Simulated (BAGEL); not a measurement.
**C3H2ClF (SMILES FC1(Cl)C=C1) at HF/STO-3G (density fitting with qzvpp-jkfit)**

What is the energy change on altering one bond length of C3H2ClF at HF/STO-3G (density fitting with qzvpp-jkfit)? 

Program for the calculation: BAGEL 1.2.2.

5 further runs of the same task are left out: 3 that didn't finish, 2 set aside as unsound or not needed. Runs told in other sessions of the task aren't counted.

## Step 1: The structure to begin with

C3H2ClF has 7 atoms, charge 0, and is taken as a singlet. As SMILES, `FC1(Cl)C=C1`. The shape is that of a GFN2-xTB optimisation.

Bond lengths: F1–C2 1.367 Å, C2–Cl3 1.768 Å, C2–C4 1.471 Å, C2–C5 1.471 Å, C4–C5 1.314 Å, C4–H6 1.062 Å, C5–H7 1.063 Å. Some angles: F1–C2–Cl3 108.8°, F1–C2–C4 120.1°, F1–C2–C5 120.1°, Cl3–C2–C4 122.6°, Cl3–C2–C5 122.6°, C4–C2–C5 53.0°, C2–C4–C5 63.5°, C2–C5–C4 63.5°, C2–C4–H6 146.0°, C5–C4–H6 150.5°.

## Step 2: A single-point energy at HF/STO-3G (density fitting with qzvpp-jkfit)

Input file job.json:

```json
{ "bagel": [

{
  "title": "molecule",
  "basis": "sto-3g",
  "df_basis": "qzvpp-jkfit",
  "angstrom": true,
  "geometry": [
    { "atom": "F", "xyz": [      -0.397780,      -1.782630,       0.122830 ] },
    { "atom": "C", "xyz": [       0.191400,      -0.556210,       0.254870 ] },
    { "atom": "Cl", "xyz": [       1.625950,      -0.719060,       1.274930 ] },
    { "atom": "C", "xyz": [      -0.629560,       0.664080,       0.230480 ] },
    { "atom": "C", "xyz": [       0.101430,       0.427680,      -0.835110 ] },
    { "atom": "H", "xyz": [      -1.326680,       1.267200,       0.758710 ] },
    { "atom": "H", "xyz": [       0.435240,       0.698940,      -1.806710 ] }
  ]
},

{
  "title": "hf"
},

{
  "title": "print",
  "file": "orbitals.molden",
  "orbitals": true
}

]}
```

Started as:

```sh
$ BAGEL_NUM_THREADS=1 BAGEL job.json > job.out
```

Log:

```text
* using 1 threads per process

  ===============================================================
  ===============================================================

  *** Geometry ***

  { "atom" : "F", "xyz" : [     -0.751695,     -3.368682,      0.232115 ] },
  { "atom" : "C", "xyz" : [      0.361694,     -1.051085,      0.481634 ] },
  { "atom" : "Cl", "xyz" : [      3.072600,     -1.358826,      2.409269 ] },
  { "atom" : "C", "xyz" : [     -1.189696,      1.254929,      0.435544 ] },
  { "atom" : "C", "xyz" : [      0.191675,      0.808198,     -1.578129 ] },
  { "atom" : "H", "xyz" : [     -2.507062,      2.394661,      1.433754 ] },
  { "atom" : "H", "xyz" : [      0.822484,      1.320805,     -3.414187 ] },

  Number of auxiliary basis functions:      466

  Since a DF basis is specified, we compute 2- and 3-index integrals:
    o Being stored without compression. Storage requirement is 0.004 GB

  Number of basis functions:       31
  Number of electrons      :       46

    * METHOD: MOLECULE                             0.16

  *** RHF ***

  === Nuclear Repulsion ===
   204.1053523775

      * DIIS with orbital gradients will be used.

  === RHF iteration (sto-3g) ===
      0       -665.75026056          0.01822210           0.02
      1       -665.85760003          0.00600534           0.02
      2       -665.86782925          0.00121458           0.02
      3       -665.86875007          0.00022775           0.02
      4       -665.86877907          0.00005513           0.02
      5       -665.86878126          0.00000776           0.02
      6       -665.86878131          0.00000250           0.02
      7       -665.86878131          0.00000069           0.02
      8       -665.86878131          0.00000028           0.02
      9       -665.86878131          0.00000007           0.02
     10       -665.86878131          0.00000002           0.02
     11       -665.86878131          0.00000000           0.02
    * SCF iteration converged.

    * Permanent dipole moment:
           (    0.661933,    -0.781834,     0.627708) a.u.

    * METHOD: HF                                   0.30

    * METHOD: PRINT                                0.00

  ===============================================================
```

Run time: 0.58 s. Hardware: 1 thread of Arm Neoverse V1, shared host; peak memory 0.077 GiB.

## Step 3: The distorted shape, same level

Input file input.json:

```json
{ "bagel": [

{
  "title": "molecule",
  "basis": "sto-3g",
  "df_basis": "qzvpp-jkfit",
  "angstrom": true,
  "geometry": [
    { "atom": "F", "xyz": [      -0.798347,      -2.108138,       1.288736 ] },
    { "atom": "C", "xyz": [      -0.209167,      -0.881718,       1.420776 ] },
    { "atom": "Cl", "xyz": [       1.225383,      -1.044568,       2.440836 ] },
    { "atom": "C", "xyz": [      -1.030127,       0.338572,       1.396386 ] },
    { "atom": "C", "xyz": [      -0.299137,       0.102172,       0.330796 ] },
    { "atom": "H", "xyz": [      -1.727247,       0.941692,       1.924616 ] },
    { "atom": "H", "xyz": [       0.435240,       0.698940,      -1.806710 ] }
  ]
},

{ "title": "hf" },

{ "title": "print", "file": "orbitals.molden", "orbitals": true }

]}
```

Started as:

```sh
$ BAGEL_NUM_THREADS=1 BAGEL input.json > input.out
```

Log:

```text
* using 1 threads per process

  ===============================================================
  ===============================================================

  *** Geometry ***

  { "atom" : "F", "xyz" : [     -1.508657,     -3.983803,      2.435358 ] },
  { "atom" : "C", "xyz" : [     -0.395268,     -1.666206,      2.684878 ] },
  { "atom" : "Cl", "xyz" : [      2.315638,     -1.973947,      4.612512 ] },
  { "atom" : "C", "xyz" : [     -1.946658,      0.639808,      2.638787 ] },
  { "atom" : "C", "xyz" : [     -0.565287,      0.193077,      0.625114 ] },
  { "atom" : "H", "xyz" : [     -3.264024,      1.779540,      3.636997 ] },
  { "atom" : "H", "xyz" : [      0.822484,      1.320805,     -3.414187 ] },

  Number of auxiliary basis functions:      466

  Since a DF basis is specified, we compute 2- and 3-index integrals:
    o Being stored without compression. Storage requirement is 0.004 GB

  Number of basis functions:       31
  Number of electrons      :       46

    * METHOD: MOLECULE                             0.16

  *** RHF ***

  === Nuclear Repulsion ===
   200.5643336578

      * DIIS with orbital gradients will be used.

  === RHF iteration (sto-3g) ===
      0       -665.26628033          0.03019818           0.02
      1       -665.43800146          0.01785366           0.02
      2       -665.55482269          0.00283269           0.02
      3       -665.55888869          0.00171111           0.02
      4       -665.55995401          0.00046695           0.02
      5       -665.56013441          0.00012895           0.02
      6       -665.56014731          0.00004726           0.02
      7       -665.56014871          0.00001808           0.02
      8       -665.56014895          0.00000676           0.02
      9       -665.56014898          0.00000261           0.02
     10       -665.56014898          0.00000110           0.02
     11       -665.56014898          0.00000050           0.02
     12       -665.56014898          0.00000020           0.02
     13       -665.56014898          0.00000009           0.02
     14       -665.56014898          0.00000003           0.02
     15       -665.56014898          0.00000002           0.02
     16       -665.56014898          0.00000001           0.02
    * SCF iteration converged.

    * Permanent dipole moment:
           (    0.534386,    -0.797952,     0.893175) a.u.

    * METHOD: HF                                   0.39

    * METHOD: PRINT                                0.00

  ===============================================================
```

It took 0.66 s on 1 thread of Arm Neoverse V1, shared host; peak memory 0.077 GiB.

## Step 4: Outcome

At HF/STO-3G (density fitting with qzvpp-jkfit):

```
                                                         quantity          value
                                        first shape: total energy  -665.86878 Eh
                                       first shape: dipole moment         3.05 D
                                         first shape: HOMO energy       -9.61 eV
                                         first shape: LUMO energy        7.20 eV
                                       first shape: HOMO–LUMO gap       16.81 eV
                                    distorted shape: total energy  -665.56015 Eh
                                   distorted shape: dipole moment         3.33 D
                                     distorted shape: HOMO energy       -7.61 eV
                                     distorted shape: LUMO energy        1.18 eV
                                   distorted shape: HOMO–LUMO gap        8.79 eV
energy change with the C5–H7 bond stretched from 1.063 to 2.338 Å       8.398 eV
```

What this shows: One bond (distorted shape) is far stretched, which a spin-restricted single reference describes badly; a broken-symmetry solution may lie lower. With the C5–H7 bond stretched from 1.063 to 2.338 Å the energy rises by 8.40 eV (810 kJ/mol). The first shape isn't relaxed at this level, so the change isn't measured from a minimum. A restricted reference can't describe the breaking bond well at this length. The minimal basis adds a large error of its own.
